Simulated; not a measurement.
# N–B–SiH, quartet in cc-pVDZ: errors against UCCSDT(Q)

Geometry: a PBE0/def2-TZVP stationary point for this spin, not checked as a minimum.

```xyz
4

N     0.0000    0.0517    2.0353
B     0.0000    0.0445    0.7124
Si    0.0000   -0.0834   -1.2149
H     0.0000    1.1287   -2.0727
```

Basis cc-pVDZ. Only valence electrons are correlated (noble-gas cores frozen), which leaves 13 electrons in 44 orbitals. R marks a restricted (for open shells ROHF) determinant, U an unrestricted one.

Full CI isn't at hand for all of this; UCCSDT(Q) serves as the reference, and is uncertain by about the last step of the cluster series. The frozen core follows each run's orbitals, which can shift R against U totals by a few meV.

Unrestricted rows (U) aren't spin-pure: their determinants' ⟨S²⟩ exceeds S(S+1) by up to 0.18, so they mix in states of higher spin. For open shells CISD is restricted-active-space CI with the open shells as a complete middle space.

* UHF ⟨S²⟩: 3.932
* T1 diagnostic (RCCSD): 0.0288
* largest doubles amplitude (RCCSD): 0.052
* T1 diagnostic (UCCSD): 0.0427

| level | E − E(UCCSDT(Q)) (mEh) | share of correlation (%) | wall time |
| --- | --- | --- | --- |
| RHF | 312.63 | 0.00 | – |
| UHF | 303.81 | 2.82 | – |
| RMP2 | 50.27 | 83.92 | – |
| UMP2 | 59.69 | 80.91 | – |
| CISD | 42.10 | 86.53 | 10 s |
| RCCSD | 14.32 | 95.42 | – |
| UCCSD | 14.00 | 95.52 | – |
| RCCSD(T) | 2.90 | 99.07 | 14 s |
| UCCSD(T) | 3.21 | 98.97 | 31 s |
| BCCD(T) | 2.97 | 99.05 | 7.5 s |
| RCCSDT | 1.12 | 99.64 | – |
| UCCSDT | 1.06 | 99.66 | – |
| RCCSDT(Q) | 0.13 | 99.96 | 62 s |

The correlation energy at UCCSDT(Q), counted from RHF, is -8.507 eV. That run took 55 s on 1 thread of Arm Neoverse V2, shared host.

Times hold each run's SCF and search for its determinant on a shared host, so for small cases they say little of a method's own cost; they ran on 1 thread of Arm Neoverse V2.
